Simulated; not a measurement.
The input, for the program:

```yaml
crystal:
  periodic: [false, false, false]
  atoms:
    - {symbol: P, position_ang: [0.000000, 0.000000, 0.000000]}
    - {symbol: Be, position_ang: [0.000000, 0.000000, 2.400000]}
basis:
  gaussian: {orbitals: STO-3G}
total_charge: 1
correlation: {method: fci, electrons: valence}
```

```sh
$ dft run in.yaml --threads 1 --pin off --events-out ev --progress --plain --max-ram 2393MiB
```

(1) Roughly how long does this take on 1 thread of Arm Neoverse V2, shared host, and how much host memory?

```
213 factors; integrals over basis functions are off by at most 7.0e-8 eV
mean field evaluation 1: about -9550.3039 eV, gradient 5.6e0 eV
mean field evaluation 2: about -9550.3104 eV, gradient 5.6e0 eV
mean field evaluation 4: about -9550.5265 eV, gradient 6.1e-1 eV
mean field evaluation 8: about -9550.5322 eV, gradient 5.4e-7 eV
mean field evaluation 16: about -9550.5322 eV, gradient 3.5e-5 eV
mean field evaluation 32: about -9550.5331 eV, gradient 1.1e-1 eV
mean field evaluation 64: about -9550.5322 eV, gradient 8.4e-3 eV
mean field -9550.53216248 eV, -350.9755833880 hartree, gradient 7.3e-6 eV, S^2 0.000000; 6 other end points of the search recorded, 0 dependent functions left out; unrestricted orbitals would lower it
unrestricted determinant -9552.30680168 eV, -351.0408001756 hartree, S^2 1.4417
5 core orbitals not correlated: weight in the atoms' cores, before any rotation towards them, 1.000 or more for the frozen orbitals, at most 0.000 for the correlated occupied ones
reference -9550.53216248 eV, -350.9755833880 hartree; 4, 4 occupied and 5, 5 virtual orbitals, 213 factors
state -9553.10112891 eV, -351.0699911631 hartree
Total energy: -9553.10112891 eV, -351.0699911631 hartree
```

Natural occupations: 1.9999 1.9687 1.9392 0.9996 0.9927 0.0419 0.0347 0.0121 0.0110.

Answers

(1) 0.6 s wall and 0.14 GiB.
